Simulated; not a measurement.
# AlH2OS: composite energy at a relaxed geometry

A script is to give a composite energy at a relaxed geometry; the system is AlH2OS. SMILES: [OH][Al][SH].

All numbers are computed with the Python package of the program. The levels of theory stand in the script.

## 1. Starting point

Bond lengths: O1–Al2 1.827 Å, Al2–S3 2.244 Å, O1–H4 1.008 Å, S3–H5 1.380 Å. Angles: O1–Al2–S3 119.5°, Al2–O1–H4 99.1°, Al2–S3–H5 93.4°.

The script holds or builds the structure itself.

## 2. The script

Contents of composite_alh2os.py:

```python
'''Relax AlH2OS cheaply, then refine its energy.'''

import itertools

import dft as az
from ase.data import atomic_numbers, covalent_radii
import numpy as np

alh2os = (
    az.Crystal.molecule()
    .atom('O', (-1.0236, -1.4469, 0.232))
    .atom('Al', (0.1768, -0.5421, -0.8064))
    .atom('S', (1.7162, 0.7668, 0.1693))
    .atom('H', (-1.7485, -0.7487, 0.2827))
    .atom('H', (0.929, 1.8972, 0.081))
)

calc = (
    alh2os.calculation()
    .basis(gaussian='def2-SVP')
    .functional('b3lyp')
    .spin('collinear', total=1)
)
symbols = [site.symbol for site in alh2os.cartesian_sites]
start = np.array([site.position_ang for site in alh2os.cartesian_sites], dtype=float)
rep = calc.relax(force_tolerance=0.01).run().report
end = np.array(rep['positions_ang'])
# pairs closer than 1.2 times the sum of covalent radii, before or after
radius = [covalent_radii[atomic_numbers[s]] for s in symbols]
span = lambda where, i, j: np.linalg.norm(where[i] - where[j])
bonded = [(i, j) for i, j in itertools.combinations(range(len(symbols)), 2) if min(span(start, i, j), span(end, i, j)) < 1.2 * (radius[i] + radius[j])]
print('pair        before    after (A)')
for i, j in bonded:
    print(f'{symbols[i]}{i}-{symbols[j]}{j}'.ljust(10), f'{span(start, i, j):8.4f} {span(end, i, j):8.4f}')

minimum = az.Crystal.molecule()
for symbol, place in zip(symbols, end):
    minimum = minimum.atom(symbol, place.tolist())
at_minimum = minimum.calculation().spin('collinear', total=1)
# MP2 extrapolated to the basis limit, plus the small-basis difference CCSD(T) - MP2
level = lambda method, basis: at_minimum.basis(gaussian=basis).correlation(method).run().report
small, large, cluster = level('mp2', 'cc-pVDZ'), level('mp2', 'cc-pVTZ'), level('ccsd_t', 'cc-pVDZ')
corr = lambda each: (each['free_energy_ev'] - each['reference_energy_ev']) / 27.211386246
mp2_limit = (27 * corr(large) - 8 * corr(small)) / 19
pieces = {'HF / cc-pVTZ': large['reference_energy_ev'] / 27.211386246, 'MP2 correlation, DZ-TZ limit': mp2_limit, 'CCSD(T) - MP2 / cc-pVDZ': corr(cluster) - corr(small)}
for name, value in pieces.items():
    print(f'{name:32s} {value:14.6f} Ha')
print(f'{"sum":32s} {sum(pieces.values()):14.6f} Ha')
print('T1 diagnostic', round(cluster['correlation']['coupled_cluster']['t1_diagnostic'], 4))
```

## 3. The calls as engine input

The package turns the script's settings into the engine's input (first run):

```yaml
crystal:
  periodic: [false, false, false]
  atoms:
    - { symbol: O, position_ang: [-1.0236, -1.4469, 0.232] }
    - { symbol: Al, position_ang: [0.1768, -0.5421, -0.8064] }
    - { symbol: S, position_ang: [1.7162, 0.7668, 0.1693] }
    - { symbol: H, position_ang: [-1.7485, -0.7487, 0.2827] }
    - { symbol: H, position_ang: [0.929, 1.8972, 0.081] }
basis:
  gaussian:
    orbitals: def2-SVP
hamiltonian:
  xc: b3lyp
magnetization:
  spin_polarized: true
  initial_magnetization: 1.0
relax:
  f_tol: 0.01
```

## 4. The run

Run with:

```
> python composite_alh2os.py
```

The log of the run:

```text
pair        before    after (A)
O0-Al1       1.8270   1.7105
O0-H3        1.0077   0.9617
Al1-S2       2.2439   2.2210
S2-H4        1.3803   1.3541
HF / cc-pVTZ                        -715.612517 Ha
MP2 correlation, DZ-TZ limit          -0.521984 Ha
CCSD(T) - MP2 / cc-pVDZ               -0.035062 Ha
sum                                 -716.169563 Ha
T1 diagnostic 0.0176
```

It took 32 s on 1 thread of Arm Neoverse V2, shared host; peak memory 0.3 GiB.

## 5. Path of the relaxation of run 0

Step by step:

| step | E - E(step 1) (eV) | largest force component (eV/Å) |
| --- | --- | --- |
| 1 | 0.0000 | 2.2136 |
| 2 | -0.1324 | 1.5856 |
| 3 | -0.2206 | 1.7719 |
| 4 | -0.3497 | 0.4630 |
| 5 | -0.3906 | 0.5094 |
| 6 | -0.4482 | 1.4289 |
| 7 | -0.5455 | 0.5596 |
| 8 | -0.5883 | 0.1899 |
| 9 | -0.5959 | 0.0443 |
| 10 | -0.5969 | 0.0248 |
| 11 | -0.5969 | 0.0302 |
| 12 | -0.5970 | 0.0185 |
| 13 | -0.5970 | 0.0003 |

Step 1 is the start. Step 11 was tried and not accepted.

Before: Bond lengths: O1–Al2 1.827 Å, Al2–S3 2.244 Å, O1–H4 1.008 Å, S3–H5 1.380 Å. Angles: O1–Al2–S3 119.5°, Al2–O1–H4 99.1°, Al2–S3–H5 93.4°.

After: Bond lengths: O1–Al2 1.711 Å, Al2–S3 2.221 Å, O1–H4 0.962 Å, S3–H5 1.354 Å. Angles: O1–Al2–S3 114.6°, Al2–O1–H4 127.3°, Al2–S3–H5 93.3°.

Run 0 is this relaxation; the runs after it count from 1.

## 6. What each run gave

The 3 runs, in the order started:

```csv
run,basis,method,energy (eV),<S²>,iterations in all,CPU time (s)
1,cc-pVDZ,mp2,-19481.1293,0.76,16,0.48
2,cc-pVTZ,mp2,-19485.7635,0.76,12,1.6
3,cc-pVDZ,ccsd_t,-19482.0834,0.76,89,2.6
```

## 7. What came out

| quantity | value |
| --- | --- |
| T1 diagnostic | 0.0176 |
| composite energy | -716.169563 Ha |
| runs compared | 3 |

All 3 runs converged (12 to 89 cycles). A T1 diagnostic under about 0.02 supports a single-reference treatment, as here. Run 0: The relaxation took 11 moves; the largest shift is 1.021 Å, of atom 2 (Al). So large a move can change the bonding: the results belong to the relaxed structure. The sum leaves out core correlation, relativity, the Hartree-Fock basis error and zero-point energy; a DZ-TZ extrapolation is rough. The run takes the species as open-shell (spin multiplicity 2), which needn't be its ground state. b3lyp holds the VWN-RPA fit, as in Gaussian; the form of ORCA and Turbomole is b3lyp5. Inner cores stay frozen, so this is valence correlation. For Al to Cl the sets with a tight d function, cc-pV(X+d)Z, are usual. An extrapolation from small basis sets is rough.
